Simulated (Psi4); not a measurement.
# quartet BSiH3: an attempt with Psi4

Wanted: the energy of BSiH3.

The calculation is run with Psi4 1.11.

4 further runs of the same task are left out: 4 set aside as unsound or not needed.

### Step 1. The system as given

BSiH3 has 5 atoms, charge 0, and is taken as a quartet. SMILES of the parent species: `B[SiH]`. The shape is that of a GFN2-xTB optimisation. That shape belongs to the parent species and isn't relaxed for this state.

Bond lengths: B1–Si2 1.878 Å, B1–H3 1.179 Å, B1–H4 1.176 Å, Si2–H5 1.476 Å. Angles: B1–Si2–H5 134.9°, Si2–B1–H3 120.6°, Si2–B1–H4 121.0°, H3–B1–H4 118.4°.

### Step 2. The job

File job.dat:

```
memory 1.6 GB

molecule molecule1 {
  0 4
  B     -0.206730    -0.708170     0.126670
  Si     0.760780     0.829450    -0.350440
  H     -1.303690    -0.620750     0.549520
  H      0.263590    -1.779740     0.010050
  H      0.486040     2.279200    -0.335800
  no_reorient
  no_com
}

set reference rohf
set scf_type pk
set freeze_core true
set mp2_type df
set relativistic x2c

e_tot = energy("sos-mp2/cc-pVDZ-F12")
print_variables()
```

Started as:

```console
$ psi4 -i job.dat -o job.out -n 1
```

job.out:

```text
Psi4 1.11 release

qcelemental.exceptions.ValidationError: Inconsistent or unspecified chg/mult: sys chg: None, frag chg: [0.0], sys mult: None, frag mult: [4]

Printing out the relevant lines from the Psithon --> Python processed input file:
    from psi4.driver.wrapper_database import database, db, DB_RGT, DB_RXN
    from psi4.driver.wrapper_autofrag import auto_fragments
    psi4_io = core.IOManager.shared_object()
    core.set_memory_bytes(1600000000)

--> molecule1 = geometry("""
      0 4
      B     -0.206730    -0.708170     0.126670
      Si     0.760780     0.829450    -0.350440
      H     -1.303690    -0.620750     0.549520
      H      0.263590    -1.779740     0.010050

!----------------------------------------------------------------------------------!
!                                                                                  !
!  Inconsistent or unspecified chg/mult: sys chg: None, frag chg: [0.0], sys mult: !
!     None, frag mult: [4]                                                         !
!                                                                                  !
!----------------------------------------------------------------------------------!

    Psi4 run time: 0:00:00.00
```

It took 1.3 s on 1 thread of Intel Xeon at 2.60GHz (Ice Lake), shared host; peak memory 0.13 GiB.

### Step 3. What went wrong

The input was rejected.

The telling line is `qcelemental.exceptions.ValidationError: Inconsistent or unspecified chg/mult: sys chg: None, frag chg: [0.0], sys mult: None, frag mult: [4]`. What is wrong: the spin state typed doesn't suit the molecule. To mend it: multiplicity 3 in place of 4.
